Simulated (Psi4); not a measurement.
# doublet Si2H3F+: levels of theory compared

We compute a comparison of 3 runs (UM06-2X/def2-SVPD, UM06-L/def2-SVPD, UPBE0/def2-SVPD) of doublet Si2H3F+. 

The calculation is run with Psi4 1.11.

## 1. The molecule

Si2H3F+ has 6 atoms, charge +1, and is taken as a doublet. As SMILES of the parent species, `F[Si][SiH3]`. The shape is that of a GFN2-xTB optimisation. That shape belongs to the parent species and isn't relaxed for this state.

Bond lengths: F1–Si2 1.664 Å, Si2–Si3 2.271 Å, Si3–H4 1.471 Å, Si3–H5 1.463 Å, Si3–H6 1.471 Å. Angles: F1–Si2–Si3 109.4°, Si2–Si3–H4 116.3°, Si2–Si3–H5 100.6°, Si2–Si3–H6 116.1°, H4–Si3–H5 109.3°, H4–Si3–H6 104.9°, H5–Si3–H6 109.4°.

## 2. The energy at UM06-2X/def2-SVPD (run 1)

Contents of fh3si2.inp:

```
memory 1600 MB

molecule geom {
  1 2
  F      0.57750030    -4.28005960     2.37274012
  Si     2.23507357    -2.19280040     0.70373401
  Si    -0.33419807     1.02065998    -0.51547949
  H     -2.45076691     0.34007511    -2.18471237
  H      1.45756466     2.60171824    -1.90688484
  H     -1.48517356     2.51042557     1.53060257
  units au
  symmetry c1
}

set {
  reference uks
  puream true
  e_convergence 1e-09
  d_convergence 1e-08
  scf_type pk
  dft_radial_points 99
  dft_spherical_points 590
  maxiter 200
}

energy_value = energy('m06-2x/def2-SVPD')
```

Command:

```console
$ psi4 -n 1 fh3si2.inp fh3si2.out
```

fh3si2.out:

```text
[...]
  Running in c1 symmetry.
[...]
  Nuclear repulsion =  132.965292049810330
[...]
  Multiplicity = 2
[...]
  Nalpha       = 20
  Nbeta        = 19
[...]
    Number of basis functions: 95
[...]
   @UKS iter   1:  -679.89171158987995   -2.00942e-01   3.86389e-03 DIIS/ADIIS
[...]
   @UKS iter  12:  -679.96866401606599   -1.81899e-11   8.44761e-09 DIIS
[...]
   @S^2 Observed:                7.547031388E-01
[...]
    Orbital Energies [Eh]
    ---------------------
    Alpha Occupied:
       1A    -67.379474     2A    -67.236824     3A    -25.494622
       4A     -5.908390     5A     -5.780562     6A     -4.220277
       7A     -4.219543     8A     -4.215387     9A     -4.096134
      10A     -4.090949    11A     -4.090826    12A     -1.533091
      13A     -0.896538    14A     -0.829935    15A     -0.767538
      16A     -0.757707    17A     -0.703056    18A     -0.619040
      19A     -0.618944    20A     -0.549840
    Alpha Virtual:
      21A     -0.328557    22A     -0.215898    23A     -0.147303
      24A     -0.134418    25A     -0.126809    26A     -0.114214
[...]
  @UKS Final Energy:  -679.96866401606599
   => Energetics <=
    Nuclear Repulsion Energy =            132.9652920498103299
    One-Electron Energy =               -1198.0031380548748530
    Two-Electron Energy =                 410.2624434068808341
    DFT Exchange-Correlation Energy =     -25.1932614178823400
    Empirical Dispersion Energy =           0.0000000000000000
    VV10 Nonlocal Energy =                  0.0000000000000000
    Total Energy =                       -679.9686640160659863
[...]
 Multipole Moments:
 ------------------------------------------------------------------------------------
     Multipole            Electronic (a.u.)      Nuclear  (a.u.)        Total (a.u.)
 ------------------------------------------------------------------------------------
 L = 1.  Multiply by 2.5417464519 to convert [e a0] to [Debye]
 Dipole X            :          3.0730898           -2.2961328            0.7769570
 Dipole Y            :         -5.5639868            6.2376681            0.6736813
 Dipole Z            :          2.4692964           -3.0727639           -0.6034674
 Magnitude           :                                                    1.1923429
[...]
```

Wall time 38 s (1 thread of Intel Xeon 6975P-C (Granite Rapids), shared host); peak memory 0.88 GiB.

## 3. The energy at UM06-L/def2-SVPD (run 2)

Contents of calc.in:

```
memory 1.6 GB

molecule mol {
  1 2
  F      0.305600    -2.264910     1.255600
  Si     1.182750    -1.160380     0.372400
  Si    -0.176850     0.540110    -0.272780
  H     -1.296890     0.179960    -1.156100
  H      0.771310     1.376770    -1.009080
  H     -0.785920     1.328460     0.809960
  units angstrom
  symmetry c1
}

set basis def2-SVPD
set reference uks
set puream true
set e_convergence 1e-09
set d_convergence 1e-08
set scf_type pk
set dft_radial_points 99
set dft_spherical_points 590
set maxiter 200

e, wfn = energy('m06-l', return_wfn=True)
oeprop(wfn, 'DIPOLE', 'MAYER_INDICES', 'QUADRUPOLE')
```

Command:

```console
$ psi4 calc.in calc.out -n 1
```

calc.out:

```text
[...]
  Running in c1 symmetry.
[...]
  Nuclear repulsion =  132.965292027693152
[...]
  Multiplicity = 2
[...]
  Nalpha       = 20
  Nbeta        = 19
[...]
    Number of basis functions: 95
[...]
   @UKS iter   1:  -679.93143355962923   -6.00487e-02   4.61764e-03 DIIS/ADIIS
[...]
   @UKS iter  13:  -680.02746045364472   -6.48015e-12   5.64529e-09 DIIS
[...]
   @S^2 Observed:                7.541879063E-01
[...]
    Orbital Energies [Eh]
    ---------------------
    Alpha Occupied:
       1A    -66.170522     2A    -66.038026     3A    -24.750154
       4A     -5.595156     5A     -5.479268     6A     -3.911712
       7A     -3.905758     8A     -3.904323     9A     -3.793559
      10A     -3.787960    11A     -3.787712    12A     -1.380963
      13A     -0.783652    14A     -0.710566    15A     -0.632100
      16A     -0.628918    17A     -0.611020    18A     -0.539731
      19A     -0.537411    20A     -0.476622
    Alpha Virtual:
      21A     -0.384180    22A     -0.268661    23A     -0.192078
      24A     -0.178199    25A     -0.152014    26A     -0.149557
[...]
  @UKS Final Energy:  -680.02746045364472
   => Energetics <=
    Nuclear Repulsion Energy =            132.9652920276931525
    One-Electron Energy =               -1198.0658567661726011
    Two-Electron Energy =                 438.1546998222698903
    DFT Exchange-Correlation Energy =     -53.0815955374351205
    Empirical Dispersion Energy =           0.0000000000000000
    VV10 Nonlocal Energy =                  0.0000000000000000
    Total Energy =                       -680.0274604536447214
[...]
 Multipole Moments:
 ------------------------------------------------------------------------------------
     Multipole            Electronic (a.u.)      Nuclear  (a.u.)        Total (a.u.)
 ------------------------------------------------------------------------------------
 L = 1.  Multiply by 2.5417464519 to convert [e a0] to [Debye]
 Dipole X            :          2.9666811           -2.2961328            0.6705483
 Dipole Y            :         -5.5570147            6.2376681            0.6806534
 Dipole Z            :          2.4932782           -3.0727639           -0.5794857
 Magnitude           :                                                    1.1174649
 L = 2.  Multiply by 1.3450342976 to convert [e a0^2] to [Debye ang]
 Quadrupole XX       :        -80.9346870           63.4629977          -17.4716893
 Quadrupole XY       :         57.3869974          -60.4821305           -3.0951331
[...]
```

Run time: 43 s. Hardware: 1 thread of Intel Xeon 6975P-C (Granite Rapids), shared host; peak memory 0.87 GiB.

## 4. A single-point energy at UPBE0/def2-SVPD (run 3)

Contents of job.dat:

```
memory 1600 mb

molecule m {
  1 2
  F      0.305600    -2.264910     1.255600
  Si     1.182750    -1.160380     0.372400
  Si    -0.176850     0.540110    -0.272780
  H     -1.296890     0.179960    -1.156100
  H      0.771310     1.376770    -1.009080
  H     -0.785920     1.328460     0.809960
  units angstrom
  symmetry c1
  no_reorient
  no_com
}

set {
  basis                def2-SVPD
  reference            uks
  puream               true
  e_convergence        1e-09
  d_convergence        1e-08
  scf_type             pk
  dft_radial_points    99
  dft_spherical_points 590
  maxiter              200
}

e = energy('pbe0')
```

Command:

```console
$ psi4 -i job.dat -o job.out -n 1
```

job.out:

```text
[...]
  Running in c1 symmetry.
[...]
  Nuclear repulsion =  132.965292027693152
[...]
  Multiplicity = 2
[...]
  Nalpha       = 20
  Nbeta        = 19
[...]
    Number of basis functions: 95
[...]
   @UKS iter   1:  -679.61583163329806   -1.08331e-01   4.22299e-03 DIIS/ADIIS
[...]
   @UKS iter  12:  -679.70115643835356   -1.76215e-11   9.77644e-09 DIIS
[...]
   @S^2 Observed:                7.554634388E-01
[...]
    Orbital Energies [Eh]
    ---------------------
    Alpha Occupied:
       1A    -66.608977     2A    -66.467961     3A    -25.022923
       4A     -5.688885     5A     -5.564030     6A     -4.028469
       7A     -4.025857     8A     -4.022888     9A     -3.904738
      10A     -3.898948    11A     -3.898799    12A     -1.431116
      13A     -0.836838    14A     -0.766231    15A     -0.693980
      16A     -0.687493    17A     -0.655087    18A     -0.576592
      19A     -0.575840    20A     -0.516559
    Alpha Virtual:
      21A     -0.363212    22A     -0.251290    23A     -0.180266
      24A     -0.161182    25A     -0.154059    26A     -0.142534
[...]
  @UKS Final Energy:  -679.70115643835356
   => Energetics <=
    Nuclear Repulsion Energy =            132.9652920276931525
    One-Electron Energy =               -1197.9608336462606530
    Two-Electron Energy =                 425.1436954889133517
    DFT Exchange-Correlation Energy =     -39.8493103086993798
    Empirical Dispersion Energy =           0.0000000000000000
    VV10 Nonlocal Energy =                  0.0000000000000000
    Total Energy =                       -679.7011564383535642
[...]
 Multipole Moments:
 ------------------------------------------------------------------------------------
     Multipole            Electronic (a.u.)      Nuclear  (a.u.)        Total (a.u.)
 ------------------------------------------------------------------------------------
 L = 1.  Multiply by 2.5417464519 to convert [e a0] to [Debye]
 Dipole X            :        -27.8509395           29.3313841            1.4804446
 Dipole Y            :         48.7801005          -49.4782834           -0.6981829
 Dipole Z            :        -21.4095323           21.4292297            0.0196974
 Magnitude           :                                                    1.6369372
[...]
```

It took 22 s on 1 thread of Intel Xeon 6975P-C (Granite Rapids), shared host; peak memory 0.76 GiB.

## 5. Overview of the runs

```tsv
run	level	energy (Eh)	HOMO energy (eV)	LUMO energy (eV)	⟨S²⟩	wall time
1	UM06-2X/def2-SVPD	-679.968664	-14.96	-9.78	0.755	38 s
2	UM06-L/def2-SVPD	-680.027460	-12.97	-11.39	0.754	43 s
3	UPBE0/def2-SVPD	-679.701156	-14.06	-10.56	0.755	22 s
```

## 6. Outcome

| quantity | value |
| --- | --- |
| run 3: total energy | -679.70116 Eh |
| run 3: HOMO energy (highest over α and β) | -14.06 eV |
| run 3: LUMO energy (lowest over α and β) | -10.56 eV |
| run 3: ⟨S²⟩ | 0.755 |

**Reading.** Totals of different functionals can't be ranked against each other. All runs together took 1.7 min, the longest 43 s.
